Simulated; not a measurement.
## What each rung costs, and what it gives

The pair of CO (SMILES [C-]#[O+], atoms 1–2) and CH2F2 (SMILES FCF, atoms 3–7), both closed shells, in one local arrangement (a lower one may exist), relaxed at PBE0-D4/def2-TZVP:

| atom | x (Å) | y (Å) | z (Å) |
| --- | --- | --- | --- |
| C1 | -0.0268 | -0.2982 | -2.2863 |
| O2 | -0.6920 | 0.2556 | -3.0016 |
| F3 | -1.0953 | -0.3527 | 0.8367 |
| C4 | 0.1945 | -0.0362 | 1.0928 |
| F5 | 0.4330 | 1.2056 | 0.6126 |
| H6 | 0.3457 | -0.0287 | 2.1756 |
| H7 | 0.8409 | -0.7453 | 0.5702 |

Interaction energies are counterpoise-corrected; the time is that of the whole pair.

Basis: as named in each row; cores frozen in the correlated methods. B3LYP uses VWN-RPA correlation. Extrapolation: Hartree–Fock as exp(−7.88 √X), correlation as X^−2.97.

Times are rough, for one single point on 4 threads of a shared host (Arm Neoverse V1).

The estimate by CCSD(T) at an estimated basis limit (MP2 extrapolated from triple and quadruple zeta, plus CCSD(T) − MP2 in triple zeta) is -0.052 eV.

| method | basis | time (s) | interaction energy (eV) | method less estimate |
| --- | --- | --- | --- | --- |
| HF | STO-3G | under 1 | -0.006 | 0.046 |
| PBE-D4 | STO-3G | under 1 | -0.041 | 0.011 |
| SPW92 | def2-SVP | under 1 | -0.082 | -0.029 |
| B3LYP-D4 | 6-31G | under 1 | -0.065 | -0.013 |
| PBE-D4 | def2-SVP | under 1 | -0.061 | -0.008 |
| PBE0-D4 | def2-SVP | under 1 | -0.055 | -0.003 |
| PBE-D4 | def2-TZVPPD | 1 | -0.058 | -0.006 |
| revPBE-D4 | def2-TZVPPD | 1 | -0.044 | 0.008 |
| BLYP-D4 | def2-TZVPPD | 2 | -0.041 | 0.011 |
| wB97M-V | def2-SVP | 2 | -0.049 | 0.003 |
| CCSD(T) | def2-SVP | 2 | -0.023 | 0.029 |
| PBE0-D4 | def2-TZVPPD | 2 | -0.053 | -0.001 |
| B3LYP-D4 | def2-TZVPPD | 2 | -0.048 | 0.004 |
| HSE06-D4 | def2-TZVPPD | 2 | -0.053 | -0.001 |
| r2SCAN-D4 | def2-TZVPPD | 3 | -0.051 | 0.001 |
| B2PLYP | def2-TZVPPD | 4 | -0.026 | 0.026 |
| wB97X-V | def2-TZVPPD | 4 | -0.056 | -0.004 |
| B97M-V | def2-TZVPPD | 6 | -0.055 | -0.002 |
| wB97M-V | def2-TZVPPD | 6 | -0.053 | -0.001 |
| MP2 | def2-QZVPPD | 10 | -0.051 | 0.001 |
| CCSD(T) | def2-TZVPPD | 100 | -0.047 | 0.005 |

T1 diagnostic: at most 0.020.
